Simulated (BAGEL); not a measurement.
**[NH4]+ (SMILES [NH4+]): HF/6-31G(d) (density fitting with cc-pvqz-jkfit, spherical functions)**

Aim: the vertical singlet–triplet gap of [NH4]+ at HF/6-31G* (density fitting with cc-pvqz-jkfit, spherical functions), from 2 runs. 

Program for the calculation: BAGEL 1.2.2.

1 further run of the same task is left out (set aside as unsound or not needed). Runs told in other sessions of the task aren't counted.

## Step 1: The system as given

[NH4]+: 5 atoms, total charge +1, spin state singlet. As SMILES, `[NH4+]`. The shape is that of a PBE0-D4/def2-TZVP optimisation.

Bond lengths: N1–H2 1.024 Å, N1–H3 1.024 Å, N1–H4 1.024 Å, N1–H5 1.024 Å. Angles: H2–N1–H3 109.5°, H2–N1–H4 109.5°, H2–N1–H5 109.5°, H3–N1–H4 109.5°, H3–N1–H5 109.5°, H4–N1–H5 109.5°.

## Step 2: A single-point energy at HF/6-31G(d) (density fitting with cc-pvqz-jkfit, spherical functions)

hf.json reads:

```json
{ "bagel": [

{
  "title": "molecule",
  "basis": "6-31gs.json",
  "df_basis": "cc-pvqz-jkfit",
  "angstrom": true,
  "geometry": [
    { "atom": "N", "xyz": [    0.000010,    0.000010,    0.000000 ] },
    { "atom": "H", "xyz": [    0.453330,   -0.447860,    0.801010 ] },
    { "atom": "H", "xyz": [   -0.972430,    0.216180,    0.235210 ] },
    { "atom": "H", "xyz": [    0.023940,   -0.633460,   -0.803650 ] },
    { "atom": "H", "xyz": [    0.495160,    0.865130,   -0.232580 ] }
  ]
},
{ "title": "hf", "charge": 1 },
{ "title": "print", "file": "orbitals.molden", "orbitals": true }

]}
```

The basis set 6-31G* is read from a file made from the Basis Set Exchange's data (not shown).

On the command line:

```sh
$ BAGEL_NUM_THREADS=1 BAGEL hf.json > hf.out
```

The program printed:

```text
* using 1 threads per process

  ===============================================================
  ===============================================================

  *** Geometry ***

  { "atom" : "N", "xyz" : [      0.000019,      0.000019,      0.000000 ] },
  { "atom" : "H", "xyz" : [      0.856670,     -0.846333,      1.513690 ] },
  { "atom" : "H", "xyz" : [     -1.837626,      0.408521,      0.444482 ] },
  { "atom" : "H", "xyz" : [      0.045240,     -1.197066,     -1.518678 ] },
  { "atom" : "H", "xyz" : [      0.935717,      1.634859,     -0.439513 ] },

  Number of auxiliary basis functions:      310

  Since a DF basis is specified, we compute 2- and 3-index integrals:
    o Being stored without compression. Storage requirement is 0.001 GB

  Number of basis functions:       22
  Number of electrons      :       11

    * METHOD: MOLECULE                             0.05

  *** RHF ***

  === Nuclear Repulsion ===
    16.3752700781

      * DIIS with orbital gradients will be used.

  === RHF iteration (6-31gs.json) ===
      0        -56.48008907          0.03570699           0.00
      1        -56.52266612          0.01348099           0.00
      2        -56.52884369          0.00365840           0.00
      3        -56.52930740          0.00016819           0.00
      4        -56.52930962          0.00001653           0.00
      5        -56.52930964          0.00000244           0.00
      6        -56.52930964          0.00000009           0.00
      7        -56.52930964          0.00000001           0.00
      8        -56.52930964          0.00000000           0.00
    * SCF iteration converged.

    * Permanent dipole moment:
           (    0.000016,     0.000022,     0.000005) a.u.

    * METHOD: HF                                   0.04

    * METHOD: PRINT                                0.00

  ===============================================================
```

Run time: 0.22 s. Hardware: 1 thread of Arm Neoverse V1, shared host.

## Step 3: The triplet at the same level

input.json reads:

```json
{ "bagel" : [

{
  "title" : "molecule",
  "basis" : "6-31gs.json",
  "df_basis" : "cc-pvqz-jkfit",
  "angstrom" : "true",
  "geometry" : [
    { "atom" : "N", "xyz" : [    0.000010,    0.000010,    0.000000 ] },
    { "atom" : "H", "xyz" : [    0.453330,   -0.447860,    0.801010 ] },
    { "atom" : "H", "xyz" : [   -0.972430,    0.216180,    0.235210 ] },
    { "atom" : "H", "xyz" : [    0.023940,   -0.633460,   -0.803650 ] },
    { "atom" : "H", "xyz" : [    0.495160,    0.865130,   -0.232580 ] }
  ]
},
{ "title" : "uhf", "charge" : 1, "nopen" : 2 },
{ "title" : "print", "file" : "orbitals.molden", "orbitals" : "true" }

]}
```

The basis set 6-31G* is read from a file made from the Basis Set Exchange's data (not shown).

On the command line:

```sh
$ BAGEL_NUM_THREADS=1 BAGEL input.json > input.out
```

The program printed:

```text
* using 1 threads per process

  ===============================================================
  ===============================================================

  *** Geometry ***

  { "atom" : "N", "xyz" : [      0.000019,      0.000019,      0.000000 ] },
  { "atom" : "H", "xyz" : [      0.856670,     -0.846333,      1.513690 ] },
  { "atom" : "H", "xyz" : [     -1.837626,      0.408521,      0.444482 ] },
  { "atom" : "H", "xyz" : [      0.045240,     -1.197066,     -1.518678 ] },
  { "atom" : "H", "xyz" : [      0.935717,      1.634859,     -0.439513 ] },

  Number of auxiliary basis functions:      310

  Since a DF basis is specified, we compute 2- and 3-index integrals:
    o Being stored without compression. Storage requirement is 0.001 GB

  Number of basis functions:       22
  Number of electrons      :       11

    * METHOD: MOLECULE                             0.05

  *** Open-shell HF ***

  === Nuclear Repulsion ===
    16.3752700781

      * DIIS with orbital gradients will be used.

  === UHF iteration (6-31gs.json) ===
      0        -55.94324718          0.04048990           0.00
      1        -55.97542206          0.01110154           0.00
      2        -55.97848205          0.00390135           0.00
      3        -55.97970624          0.00256038           0.00
      4        -55.98020635          0.00224989           0.00
      5        -55.98123447          0.00211317           0.00
      6        -55.98180352          0.00212935           0.00
      7        -55.98138138          0.00209179           0.00
      8        -55.98135698          0.00205929           0.00
      9        -55.98144679          0.00202369           0.00
     10        -55.98253451          0.00158867           0.00
     11        -55.98325802          0.00096258           0.00
     12        -55.98329543          0.00106998           0.00
     13        -55.98342058          0.00077954           0.00
     14        -55.98344444          0.00055245           0.00
     15        -55.98353718          0.00062513           0.00
[... 19 lines of this table left out ...]
     35        -55.98354760          0.00000012           0.00
     36        -55.98354760          0.00000014           0.00
     37        -55.98354760          0.00000012           0.00
     38        -55.98354760          0.00000009           0.00
     39        -55.98354760          0.00000007           0.00
     40        -55.98354760          0.00000005           0.00
     41        -55.98354760          0.00000002           0.00
     42        -55.98354760          0.00000001           0.00
    * SCF iteration converged.

    * S^2 (UHF) is 2.0070

    * Permanent dipole moment:
           (    0.173276,    -0.392493,    -0.000889) a.u.

    * METHOD: UHF                                  0.16

    * METHOD: PRINT                                0.00

  ===============================================================
```

Wall time 0.34 s (1 thread of Arm Neoverse V1, shared host).

## Step 4: What came out

Level: HF/6-31G* (density fitting with cc-pvqz-jkfit, spherical functions).

| quantity | value |
| --- | --- |
| singlet: total energy | -56.52931 Eh |
| singlet: HOMO energy | -27.31 eV |
| singlet: LUMO energy | -1.81 eV |
| singlet: HOMO–LUMO gap | 25.50 eV |
| triplet: total energy | -55.98355 Eh |
| triplet: ⟨S²⟩ | 2.007 |
| vertical energy of the triplet above the singlet | 14.851 eV |

In words: At this shape the triplet lies 14.85 eV (342 kcal/mol) above the singlet.
